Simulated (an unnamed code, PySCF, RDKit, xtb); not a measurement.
**CS2F−: from the formula to a structure**

Only the formula CS2F− is given (charge -1). Aim: find the structure of lowest free energy at 298.15 K, then its properties.

Plan: many cheap relaxations first (GFN2-xTB), then density-functional screening, relaxation at PBE0-D3(BJ)/def2-SVPD, vibrations and a final energy. The numbers are computed, not measured.

4 further runs of the same task are left out: 4 set aside as unsound or not needed.

## (1) Drawing up candidates

A program enumerates the bonding patterns with one Lewis structure each (two rings at most, one unusual centre or charged pair), with their diastereomers. O–O, O–halogen and N–halogen bonds and N–N–N chains are not drawn. That gives 7 candidates.

```csv
label,SMILES,spin
c115,FC(=S)[S-],singlet
c192,FS[C-]=S,singlet
c269,[C-]#S(F)=S,singlet
c325,[C-]#SSF,singlet
c397,FC#S[S-],singlet
c437,F[c-]1ss1,singlet
c744,F[S@@]1=[C-]S1,singlet
```

Candidates are built by distance geometry, with a force field where one applies, in up to four conformers (letters a to d). 6 starts with atoms placed at random are added, to find patterns that the rules miss.

## (2) First filter: tight binding

All 13 starts are relaxed the same way. One of them, c112 (atoms placed at random), in full:

The input, start.xyz:

```xyz
4
c112
C      1.592440    -0.642330    -0.582450
F     -0.255690     0.196470    -1.098810
S     -0.093460     0.792320     0.818940
S     -0.938440    -0.928360     0.452220
```

Run with:

```sh
$ xtb start.xyz --gfn 2 --opt --chrg -1
```

Standard output, cut to the lines that bear on the results:

```text
* xtb version 6.7.1
[...]
          :  # basis functions                  28          :
[...]
          :  # electrons                        24          :
[...]
          :  Hamiltonian                  GFN2-xTB          :
[...]
          :  net charge                         -1          :
          :  unpaired electrons                  0          :
[...]
   *** convergence criteria satisfied after 55 iterations ***
[...]
   *** GEOMETRY OPTIMIZATION CONVERGED AFTER 12 ITERATIONS ***
[...]
   *** convergence criteria satisfied after 3 iterations ***
[...]
         ::                     SUMMARY                     ::
         :::::::::::::::::::::::::::::::::::::::::::::::::::::
         :: total energy             -13.548699662177 Eh    ::
         :: gradient norm              0.000691024483 Eh/a0 ::
         :: HOMO-LUMO gap              2.145314477737 eV    ::
         ::.................................................::
         :: SCC energy               -13.571717444955 Eh    ::
         :: -> isotropic ES            0.120979061648 Eh    ::
         :: -> anisotropic ES         -0.011635366133 Eh    ::
         :: -> anisotropic XC          0.002983827811 Eh    ::
         :: -> dispersion             -0.003158756312 Eh    ::
         :: repulsion energy           0.023017782778 Eh    ::
         :: add. restraining           0.000000000000 Eh    ::
         :: total charge              -1.000000000000 e     ::
         :::::::::::::::::::::::::::::::::::::::::::::::::::::
[...]
        12        2.0000           -0.1665036              -4.5308 (HOMO)
        13                         -0.0876648              -2.3855 (LUMO)
[...]
     #   Z          covCN         q      C6AA      α(0)
     1   6 C        2.713    -0.008    28.196     8.692
     2   9 F        0.805    -0.311    12.450     4.168
     3  16 S        1.955    -0.340   155.922    21.016
     4  16 S        1.955    -0.340   155.905    21.015
[...]
     #   Z sym  total        # sym  WBO       # sym  WBO       # sym  WBO
 ---------------------------------------------------------------------------
     1   6 C    2.870 --     4 S    0.971     3 S    0.969     2 F    0.930
     2   9 F    1.020 --     1 C    0.930
     3  16 S    2.164 --     4 S    1.149     1 C    0.969
     4  16 S    2.165 --     3 S    1.149     1 C    0.971
 ---------------------------------------------------------------------------
[...]
molecular dipole:
                 x           y           z       tot (Debye)
 q only:        0.249       0.150      -0.061
   full:       -0.044       0.332      -0.275       1.101
molecular quadrupole (traceless):
[...]
          | TOTAL ENERGY              -13.548699662177 Eh   |
          | GRADIENT NORM               0.000691024483 Eh/α |
          | HOMO-LUMO GAP               2.145314477737 eV   |
           -------------------------------------------------
[...]
```

## (3) What the search left

13 of the 13 relaxations converged; 6 ended on a minimum already found. 7 distinct structures remain:

| label | start | SMILES after | spin | energy (kcal/mol) | note |
| --- | --- | --- | --- | --- | --- |
| c115a | drawn | FC(=S)[S-] | singlet | 0.0 |  |
| c744a | drawn and random | [F].[S][C][S] ‡ | singlet | 25.3 | fell apart |
| c437a | drawn and random | F[c-]1ss1 | singlet | 39.6 |  |
| c403 | random | FC#S[S-] | singlet | 48.1 |  |
| c397a | drawn and random | FC#S[S-] | singlet | 48.2 |  |
| c269a | drawn | [C]1[S][S]1.[F] ‡ | singlet | 77.8 | fell apart |
| c325a | drawn | F[S-].[C-]#[S+] | singlet | 86.4 | fell apart |

‡ marks the bonded skeleton alone, with all bonds drawn single: no Lewis structure was assigned that passes a check against the bond lengths.

## (4) Screening with a density functional

A choice of the minima (the low ones first, few conformers of a pattern, up to a cap) and the lowest that fell apart get a single point at r2SCAN-D4/def2-SVPD on the tight-binding geometry, and one at HF/STO-3G for comparison. The lowest singlets are also tried as triplets at the same geometry (label ending in t). The first, c115a:

The input, input.yaml:

```yaml
crystal:
  periodic: [false, false, false]
  atoms:
    - {symbol: C, position_ang: [-1.146336, -1.721567, -2.439046]}
    - {symbol: F, position_ang: [-0.379177, -0.855776, -3.191473]}
    - {symbol: S, position_ang: [-0.749174, -1.799123, -0.840238]}
    - {symbol: S, position_ang: [-2.321230, -2.521600, -3.276848]}
basis:
  gaussian: {orbitals: def2-SVPD}
total_charge: -1
hamiltonian: {xc: {name: r2SCAN}, dispersion: d4}
scf: {lower_state_search: off}
```

Run with:

```sh
$ dft run input.yaml --threads 1 --pin off --max-ram 2610MiB --events-out events.jsonl --progress --plain --runs-dir runs
```

Standard output, cut to the lines that bear on the results:

```text
Warning: RAYON_NUM_THREADS=1 ignored (pool sized by the plan → 1); use --threads N
Functional definition: r2SCAN
  name "r2SCAN"
[...]
894 factors; their error is unknown
[...]
mean field -25414.13794005 eV, -933.9523429756 hartree, gradient 4.9e-6 eV, S^2 0.000000; 0 other end points of the search recorded, 0 dependent functions left out
reference -25414.13795266 eV, -933.9523434390 hartree; 24, 24 occupied and 73, 73 virtual orbitals, 894 factors
Total energy: -25414.16376361 eV, -933.9532919736 hartree
Checks for a lower state left out: stability, starts, cluster_reference, orbital_swaps, neighbouring_geometries, increment
```

It took 2.1 s on 1 thread of AMD EPYC 7R43 (Zen 3), shared host.

Relative energies in kcal/mol, each column from its lowest structure that stays in one piece:

| label | SMILES | spin | GFN2-xTB | HF/STO-3G | r2SCAN-D4/def2-SVPD |
| --- | --- | --- | --- | --- | --- |
| c115a | FC(=S)[S-] | singlet | 0.0 | 0.0 | 0.0 |
| c744a | [F].[S][C][S] ‡ | singlet | 25.3 | 125.1 | 18.8 |
| c397a | FC#S[S-] | singlet | 48.2 | 64.6 | 53.3 |
| c115at | FC(=S)[S-] | triplet | – | – | 59.1 |
| c403 | FC#S[S-] | singlet | 48.1 | 64.4 | 60.8 |
| c437a | F[c-]1ss1 | singlet | 39.6 | 41.9 | 67.5 |
| c397at | FC#S[S-] | triplet | – | – | 105.6 |

‡ marks the bonded skeleton alone, with all bonds drawn single: no Lewis structure was assigned that passes a check against the bond lengths.

## (5) Relaxing the best candidates

3 candidates are relaxed at PBE0-D3(BJ)/def2-SVPD (chosen among the lowest in one piece, with other spins of them). The first, c115a:

input.yaml: that of step 4 with these lines changed.

```diff
@@ -8,5 +8,11 @@
 basis:
-  gaussian: {orbitals: def2-SVPD}
+  gaussian:
+    orbitals: def2-SVPD
 total_charge: -1
-hamiltonian: {xc: {name: r2SCAN}, dispersion: d4}
-scf: {lower_state_search: off}
+hamiltonian:
+  xc: {name: PBE0}
+  dispersion: d3bj
+scf:
+  lower_state_search: off
+relax:
+  f_tol: 0.003
```

Run with:

```sh
$ dft run input.yaml --threads 1 --pin off --max-ram 2610MiB --events-out events.jsonl --progress --plain --runs-dir runs
```

Standard output, cut to the lines that bear on the results:

```text
Warning: RAYON_NUM_THREADS=1 ignored (pool sized by the plan → 1); use --threads N
[...]
Functional definition: PBE0
  name "PBE0"
[...]
980 factors; integrals over basis functions are off by at most 2.0e-4 eV
[...]
mean field -25405.86218323 eV, -933.6482145218 hartree, gradient 2.3e-6 eV, S^2 0.000000; 0 other end points of the search recorded, 0 dependent functions left out
[...]
reference -25405.86221185 eV, -933.6482155735 hartree; 24, 24 occupied and 73, 73 virtual orbitals, 980 factors
relax step   1: F+E_penalty+E_count = -25405.94996291 eV  Δ(F+E_penalty+E_count) = +0.000e0 eV  max|allowed force component| = 7.074e-1 eV/Å  Δτ_max = 0.0000 Å  (15 SCF iters, accepted)
[...]
relax step   5: F+E_penalty+E_count = -25405.97043332 eV  Δ(F+E_penalty+E_count) = +1.215e-5 eV  max|allowed force component| = 1.364e-2 eV/Å  Δτ_max = 0.0016 Å  (14 SCF iters, rejected (line search))
[...]
relax step   6: F+E_penalty+E_count = -25405.97045503 eV  Δ(F+E_penalty+E_count) = -9.555e-6 eV  max|allowed force component| = 3.317e-4 eV/Å  Δτ_max = 0.0007 Å  (14 SCF iters, accepted)
Total energy: -25405.97048378 eV, -933.6521944935 hartree
Atom 0 at    -1.151156    -1.726977    -2.434754 Å, force    -0.000202    -0.000080    -0.000059 eV/Å
Atom 1 at    -0.385147    -0.864360    -3.184854 Å, force     0.000207     0.000066     0.000332 eV/Å
Atom 2 at    -0.728086    -1.784904    -0.821443 Å, force     0.000240     0.000203    -0.000081 eV/Å
Atom 3 at    -2.331528    -2.521825    -3.306554 Å, force    -0.000245    -0.000188    -0.000192 eV/Å
Dipole moment:     0.103214     0.116228    -0.101056 e Å
Checks for a lower state left out: stability, starts, cluster_reference, orbital_swaps, neighbouring_geometries, increment
```

Wall time 13 s (1 thread of AMD EPYC 7R43 (Zen 3), shared host).

Energy change by step (eV): 0.0000, -0.0161, 0.1600, -0.0205, -0.0205, -0.0205.

After the run. Bond lengths: C1–F2 1.376 Å, C1–S3 1.669 Å, C1–S4 1.669 Å. Angles: F2–C1–S3 114.1°, F2–C1–S4 114.1°, S3–C1–S4 131.9°.

## (6) Ranking at PBE0-D3(BJ)/def2-SVPD

```
 label     spin  r2SCAN-D4/def2-SVPD (kcal/mol)  PBE0-D3(BJ)/def2-SVPD, relaxed (kcal/mol)  time
 c115a  singlet                             0.0                                        0.0  13 s
c115at  triplet                            59.1                                       49.8  56 s
 c397a  singlet                            53.3                                       53.8  13 s
```

c115a: Bond lengths: C1–F2 1.376 Å, C1–S3 1.669 Å, C1–S4 1.669 Å. Angles: F2–C1–S3 114.1°, F2–C1–S4 114.1°, S3–C1–S4 131.9°.

c115at: Bond lengths: C1–F2 1.384 Å, C1–S3 1.733 Å, C1–S4 1.733 Å. Angles: F2–C1–S3 116.8°, F2–C1–S4 116.8°, S3–C1–S4 107.5°.

c397a: Bond lengths: C1–F2 1.346 Å, C1–S3 1.670 Å, S3–S4 2.044 Å. Angles: F2–C1–S3 114.0°, C1–S3–S4 118.0°.

## (7) Harmonic analysis of the finalists

The lowest few in one piece go on as finalists. Harmonic vibrations at PBE0-D3(BJ)/def2-SVPD test each finalist and give the zero-point energy and the thermal terms. The first, c115a:

The input, input.yaml:

```yaml
crystal:
  periodic: [false, false, false]
  atoms:
    - {symbol: C, position_ang: [-1.151156, -1.726977, -2.434754]}
    - {symbol: F, position_ang: [-0.385147, -0.864360, -3.184854]}
    - {symbol: S, position_ang: [-0.728086, -1.784904, -0.821443]}
    - {symbol: S, position_ang: [-2.331528, -2.521825, -3.306554]}
basis:
  gaussian:
    orbitals: def2-SVPD
total_charge: -1
hamiltonian:
  xc: pbe0
  dispersion: d3bj
scf:
  lower_state_search: off
phonons: {}
```

Run with:

```sh
$ dft run input.yaml --threads 1 --pin off --max-ram 2610MiB --events-out events.jsonl --progress --plain --runs-dir runs
```

Standard output, cut to the lines that bear on the results:

```text
Warning: RAYON_NUM_THREADS=1 ignored (pool sized by the plan → 1); use --threads N
[... 2 set-up lines as earlier in the session ...]
[...]
980 factors; integrals over basis functions are off by at most 2.2e-4 eV
[...]
mean field -25405.88300101 eV, -933.6489795610 hartree, gradient 4.7e-6 eV, S^2 0.000000; 0 other end points of the search recorded, 0 dependent functions left out
[...]
reference -25405.88302976 eV, -933.6489806176 hartree; 24, 24 occupied and 73, 73 virtual orbitals, 980 factors
[...]
980 factors; integrals over basis functions are off by at most 2.2e-4 eV
mean field -25405.88291173 eV, -933.6489762802 hartree, gradient 1.2e-6 eV, S^2 0.000000; 0 other end points of the search recorded, 0 dependent functions left out
[...]
reference -25405.88294048 eV, -933.6489773367 hartree; 24, 24 occupied and 73, 73 virtual orbitals, 980 factors
[...]
980 factors; integrals over basis functions are off by at most 2.2e-4 eV
[...]
980 factors; integrals over basis functions are off by at most 2.2e-4 eV
[...]
mean field -25405.88297872 eV, -933.6489787419 hartree, gradient 2.0e-6 eV, S^2 0.000000; 0 other end points of the search recorded, 0 dependent functions left out
[...]
reference -25405.88300747 eV, -933.6489797987 hartree; 24, 24 occupied and 73, 73 virtual orbitals, 980 factors
Total energy: -25405.97048379 eV, -933.6521944941 hartree
Atom 0 at    -1.151156    -1.726977    -2.434754 Å, force    -0.000204    -0.000081    -0.000051 eV/Å
Atom 1 at    -0.385147    -0.864360    -3.184854 Å, force     0.000217     0.000075     0.000326 eV/Å
Atom 2 at    -0.728086    -1.784904    -0.821443 Å, force     0.000243     0.000203    -0.000075 eV/Å
Atom 3 at    -2.331528    -2.521825    -3.306554 Å, force    -0.000257    -0.000198    -0.000200 eV/Å
Dipole moment:     0.103215     0.116228    -0.101056 e Å
Vibrations: 333.49 429.89 563.83 633.93 971.37 1146.92 cm⁻¹, zero-point energy 0.252893 eV
Checks for a lower state left out: stability, starts, cluster_reference, orbital_swaps, neighbouring_geometries, increment
```

Wall time 47 s (1 thread of AMD EPYC 7R43 (Zen 3), shared host).

## (8) Zero-point energy and free-energy terms

At 298.15 K and 1 atm, ideal gas, rigid rotor and harmonic oscillator:

```csv
label,SMILES,spin,point group,lowest mode (cm⁻¹),zero-point (kcal/mol),G − E (kcal/mol)
c115a,FC(=S)[S-],singlet,C2v,333,5.8,-11.2
c115at,[F][C]([S])[S] ‡,triplet,Cs,247,5.1,-13.2
c397a,FC#S[S-],singlet,Cs,153,5.0,-12.8
```

‡ marks the bonded skeleton alone, with all bonds drawn single: no Lewis structure was assigned that passes a check against the bond lengths.

## (9) Last filter: a higher level

Single points at CCSD(T)/def2-SVPD + MP2/def2-TZVPPD - MP2/def2-SVPD on the refined geometries decide the order.

c115a, CCSD(T)/def2-SVPD:

input.yaml: that of step 7 with these lines changed.

```diff
@@ -11,7 +11,4 @@
 total_charge: -1
-hamiltonian:
-  xc: pbe0
-  dispersion: d3bj
-scf:
-  lower_state_search: off
-phonons: {}
+correlation:
+  method: ccsd_t
+  frozen_orbitals: {C: 1, F: 1, S: 5}
```

Run with:

```sh
$ dft run input.yaml --threads 1 --pin off --max-ram 2610MiB --events-out events.jsonl --progress --plain --runs-dir runs
```

Standard output, cut to the lines that bear on the results:

```text
Warning: RAYON_NUM_THREADS=1 ignored (pool sized by the plan → 1); use --threads N
Functional definition: HF
  name "HF"
[...]
913 factors; integrals over basis functions are off by at most 8.4e-4 eV
[...]
mean field -25362.63676644 eV, -932.0597097542 hartree, gradient 4.9e-6 eV, S^2 0.000000; 0 other end points of the search recorded, 0 dependent functions left out
12 core orbitals not correlated: weight in the atoms' cores, before any rotation towards them, 1.000 or more for the frozen orbitals, at most 0.000 for the correlated occupied ones
reference -25362.63676644 eV, -932.0597097542 hartree; 12, 12 occupied and 73, 73 virtual orbitals, 913 factors
second order -16.67692832 eV of doubles, -0.00000000 eV of singles
cycle   1  -16.59824017 eV  change    7.9e-2 eV  update   1.3e-1
[...]
cycle  10  -17.20666511 eV  change   -1.5e-5 eV  update   1.9e-5
perturbative correction -0.74519120 eV, -0.0273852713 hartree
Total energy: -25380.58862275 eV, -932.7194283053 hartree
```

Run time: 12 s. Hardware: 1 thread of AMD EPYC 7R43 (Zen 3), shared host.

## (10) c115a at MP2/def2-TZVPPD

input.yaml: that of step 9 with these lines changed.

```diff
@@ -8,7 +8,4 @@
 basis:
-  gaussian:
-    orbitals: def2-SVPD
+  gaussian: {orbitals: def2-TZVPPD.json}
 total_charge: -1
-correlation:
-  method: ccsd_t
-  frozen_orbitals: {C: 1, F: 1, S: 5}
+correlation: {method: mp2, frozen_orbitals: {C: 1, F: 1, S: 5}}
```

The basis set def2-TZVPPD is read from a file made from the Basis Set Exchange's data (not shown).

Run with:

```sh
$ dft run input.yaml --threads 1 --pin off --max-ram 2610MiB --events-out events.jsonl --progress --plain --runs-dir runs
```

Standard output:

```text
Warning: RAYON_NUM_THREADS=1 ignored (pool sized by the plan → 1); use --threads N
[... 2 set-up lines as earlier in the session ...]
  exchange = exact_x
  correlation = 0
1093 factors; integrals over basis functions are off by at most 6.2e-4 eV
mean field evaluation 1: about -25369.6050 eV, gradient 4.1e1 eV
mean field evaluation 2: about -25369.7541 eV, gradient 4.1e1 eV
mean field evaluation 4: about -25374.1727 eV, gradient 3.2e0 eV
mean field evaluation 8: about -25374.2454 eV, gradient 5.1e-1 eV
mean field evaluation 16: about -25374.2467 eV, gradient 2.1e-6 eV
mean field -25374.24668322 eV, -932.4863663263 hartree, gradient 2.1e-6 eV, S^2 0.000000; 2 other end points of the search recorded, 0 dependent functions left out
12 core orbitals not correlated: weight in the atoms' cores, before any rotation towards them, 1.000 or more for the frozen orbitals, at most 0.000 for the correlated occupied ones
reference -25374.24668322 eV, -932.4863663263 hartree; 12, 12 occupied and 155, 155 virtual orbitals, 1093 factors
second order -20.73370634 eV of doubles, -0.00000000 eV of singles
Total energy: -25394.98038956 eV, -933.2483159805 hartree
```

It took 8.1 s on 1 thread of AMD EPYC 7R43 (Zen 3), shared host.

## (11) c115at at CCSD(T)/def2-SVPD

The input, input.yaml:

```yaml
crystal:
  periodic: [false, false, false]
  atoms:
    - {symbol: C, position_ang: [-1.266134, -1.412433, -2.453852]}
    - {symbol: F, position_ang: [-0.268782, -0.882552, -3.254504]}
    - {symbol: S, position_ang: [-0.795210, -1.963617, -0.880047]}
    - {symbol: S, position_ang: [-2.265791, -2.639464, -3.159202]}
basis:
  gaussian: {orbitals: def2-SVPD}
total_charge: -1
magnetization: {spin_polarized: true, initial_magnetization: 2}
correlation: {method: ccsd_t, frozen_orbitals: {C: 1, F: 1, S: 5}}
scf: {omitted_lower_state_checks: [cluster_reference]}
```

Run with:

```sh
$ dft run input.yaml --threads 1 --pin off --max-ram 2610MiB --events-out events.jsonl --progress --plain --runs-dir runs
```

Standard output, cut to the lines that bear on the results:

```text
Warning: RAYON_NUM_THREADS=1 ignored (pool sized by the plan → 1); use --threads N
[... 2 set-up lines as earlier in the session ...]
[...]
913 factors; integrals over basis functions are off by at most 9.7e-4 eV
[...]
mean field -25360.87215957 eV, -931.9948616475 hartree, gradient 2.9e-6 eV, S^2 2.044077; 8 other end points of the search recorded, 0 dependent functions left out
12 core orbitals not correlated: weight in the atoms' cores, before any rotation towards them, 1.000 or more for the frozen orbitals, at most 0.000 for the correlated occupied ones
reference -25360.87215957 eV, -931.9948616475 hartree; 13, 11 occupied and 72, 74 virtual orbitals, 913 factors
second order -15.89533400 eV of doubles, -0.00000000 eV of singles
cycle   1  -16.10316674 eV  change   -2.1e-1 eV  update   1.2e-1
[...]
cycle  15  -16.72041701 eV  change   -1.8e-5 eV  update   2.8e-5
perturbative correction -0.68010975 eV, -0.0249935722 hartree
Total energy: -25378.27268633 eV, -932.6343192114 hartree
Checks for a lower state left out: cluster_reference
```

Run time: 34 s. Hardware: 1 thread of AMD EPYC 7R43 (Zen 3), shared host; peak memory 0.57 GiB.

## (12) Free energies and the winner

Energies in kcal/mol from c115a; G adds the thermal terms to the CCSD(T)/def2-SVPD + MP2/def2-TZVPPD - MP2/def2-SVPD energy. The columns left of the relaxed level are at the tight-binding geometries.

```
 label            SMILES     spin  r2SCAN-D4/def2-SVPD  PBE0-D3(BJ)/def2-SVPD  HF/def2-SVPD  MP2/def2-SVPD  CCSD(T)/def2-SVPD + MP2/def2-TZVPPD - MP2/def2-SVPD     G  share at equilibrium     T1
 c115a        FC(=S)[S-]  singlet                  0.0                    0.0           0.0            0.0                                                  0.0   0.0               100.0 %  0.019
 c397a          FC#S[S-]  singlet                 53.3                   53.8          54.4           62.0                                                 46.6  45.0               < 0.1 %  0.029
c115at  [F][C]([S])[S] ‡  triplet                 59.1                   49.8          40.7           58.7                                                 53.8  51.9               < 0.1 %  0.027
```

‡ marks the bonded skeleton alone, with all bonds drawn single: no Lewis structure was assigned that passes a check against the bond lengths.

Lowest found: c115a, `FC(=S)[S-]`, a singlet of point group C2v. Bond lengths: C1–F2 1.376 Å, C1–S3 1.669 Å, C1–S4 1.669 Å. Angles: F2–C1–S3 114.1°, F2–C1–S4 114.1°, S3–C1–S4 131.9°.

```xyz
4

C    -1.1512   -1.7270   -2.4348
F    -0.3851   -0.8644   -3.1849
S    -0.7281   -1.7849   -0.8214
S    -2.3315   -2.5218   -3.3066
```

(Part 1 of 2 ends here.)
